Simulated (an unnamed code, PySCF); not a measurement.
System: C$_{4}$H$_{11}$NSi (charge 0, singlet). 
Coordinates optimised at B3LYP-D3(BJ)/def2-TZVP (unnamed code):
SMILES: C=CCN(C)[SiH3]
```xyz
17

C      2.9907     0.4492    -0.0454
C      1.7858     0.4546    -0.5984
C      0.7207    -0.5713    -0.3350
N     -0.5072     0.0260     0.1792
C     -0.3889     0.5717     1.5219
Si    -2.0444    -0.4195    -0.4553
H      3.7277     1.2084    -0.2740
H      3.2854    -0.3241     0.6557
H      1.5051     1.2469    -1.2869
H      0.4866    -1.0848    -1.2725
H      1.1110    -1.3329     0.3558
H      0.4115     1.3144     1.5699
H     -0.1685    -0.2044     2.2686
H     -1.3188     1.0631     1.8103
H     -2.5980    -1.7002     0.0740
H     -3.0139     0.6488    -0.1172
H     -1.9063    -0.5695    -1.9227
```
Charge 0, spin multiplicity 1.


Quantity: enthalpy of formation at 298 K (from the atomisation energy, B3LYP-D3(BJ)/def2-TZVP harmonic zero-point and thermal terms from PySCF, and the atoms' enthalpies of formation in the G2/97 table, which holds older values for B and Si; no spin-orbit terms, and no core term in the frozen-core levels), in kcal/mol. Cores are frozen in the correlated levels unless marked. Open shells are spin-unrestricted. No spin-orbit coupling. No relativistic terms. The coupled-cluster limit lacks core correlation, which all-electron functionals hold. Basis-set limits of correlation are two-point, X^-3; Hartree-Fock from the larger set.

```json
[
 {"level": "HF/aug-cc-pV(Q+d)Z", "program": "unnamed code", "enthalpy of formation at 298 K (kcal/mol)": "409.9"},
 {"level": "BLYP-D4/def2-TZVPD", "program": "unnamed code + dftd4", "enthalpy of formation at 298 K (kcal/mol)": "15.8"},
 {"level": "r2SCAN/def2-TZVPD", "program": "unnamed code", "enthalpy of formation at 298 K (kcal/mol)": "17.9"},
 {"level": "PBE0-D4/def2-TZVP", "program": "unnamed code + dftd4", "enthalpy of formation at 298 K (kcal/mol)": "9.5"},
 {"level": "MP2/6-31G", "program": "unnamed code", "enthalpy of formation at 298 K (kcal/mol)": "259.2"},
 {"level": "SCS-MP2/6-31G", "program": "unnamed code", "enthalpy of formation at 298 K (kcal/mol)": "254.9"},
 {"level": "SCS-MP2/cc-pV(Q+d)Z", "program": "unnamed code", "enthalpy of formation at 298 K (kcal/mol)": "10.4"}
]
```

### Question
Estimate the value at CCSD(T)/CBS(cc-pV(T+d)Z,cc-pV(Q+d)Z) as computed with the unnamed code.

### Answer
14.2 kcal/mol, so SCS-MP2/cc-pV(Q+d)Z differs from it by -3.8 kcal/mol.
